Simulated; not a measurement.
Isomers of C₃H₅NS, relaxed with PBE0-D4/def2-TZVP; electronic energies, one conformer each and not always the lowest. Functionals use def2-TZVPP; CBS adds triple-zeta CCSD(T) − MP2 to the MP2 limit of def2-TZVPP and def2-QZVPP.

Question: Order them by energy at frozen-core CCSD(T)/CBS, lowest first. (An estimate is asked.)
A. `CC1=C(N)S1`
B. `C1=NCCS1`
C. `CC1N=C1S`
D. `CC1=NCS1`
E. `NC1=CSC1`
F. `C=NC(C)=S`
G. `CC1(S)C=N1`

Answer: B (0.0 kcal/mol), D (13.3 kcal/mol), F (16.0 kcal/mol), E (20.2 kcal/mol), C (35.0 kcal/mol), G (40.4 kcal/mol), A (43.1 kcal/mol).

Question: How do HF/CBS(def2), PBE-D4, B3LYP, B2PLYP place them (kcal/mol, against `C1=NCCS1`)? (Estimate.)

Answer: the program gave:
```csv
isomer,HF/CBS(def2),PBE-D4,B3LYP,B2PLYP
`NC1=CSC1`,20.8,19.5,19.7,20.5
`CC1N=C1S`,34.1,32.8,32.1,33.0
`CC1=NCS1`,13.5,12.6,12.7,13.0
`C=NC(C)=S`,11.9,15.4,11.3,13.1
`CC1=C(N)S1`,43.5,40.3,39.6,41.4
`CC1(S)C=N1`,40.7,41.3,40.6,40.7
```

B3LYP here is the variant with VWN-RPA as its local correlation; programs differ in this.

Wall-clock times of runs on species here (10 atoms): PBE-D4/def2-TZVPP single point (7 runs), 0.85 to 3.1 s each; PBE0-D4/def2-TZVP vibrational analysis (2 runs), 2.3 to 3.2 min each. They ran on 4 threads of various AMD EPYC and Arm Neoverse processors (where recorded). Some hosts were shared with other jobs. The program was a development build.
